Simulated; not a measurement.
Chalcopyrite AgGaSe₂ was calculated with LDA (PAW).

Run with plane-wave cutoff 520 eV, 8×8×8 k mesh, Fermi–Dirac smearing 0.01 eV, no spin polarisation, scalar-relativistic PAW data made under PBE.

The volume scan:

| V (Å³/atom) | E − E_lowest (meV/atom) | P (GPa) |
|---|---|---|
| 22.526 | 8.53 | 3.03 |
| 22.996 | 2.05 | 1.43 |
| 23.465 | 0.00 | 0.00 |
| 23.934 | 1.90 | -1.27 |
| 24.403 | 7.32 | -2.41 |

Problem. Estimate the bulk modulus from the pressures at 22.996 and 23.934 Å³/atom, and compare it with a fit to all energies.

Solution. B = −V dP/dV. Between V = 22.996 and 23.934 Å³/atom, dP/dV = (-1.27 − (1.43))/(23.934 − 22.996) = -2.88 GPa per Å³/atom; at the midpoint 23.465 Å³/atom this gives B ≈ 67.5 GPa. The third-order Birch–Murnaghan fit gives V0 = 23.465 Å³/atom, B0 = 67.4 GPa, B′ = 4.8, which lies within 1 % of that estimate.

Shape and atoms are relaxed at each volume.
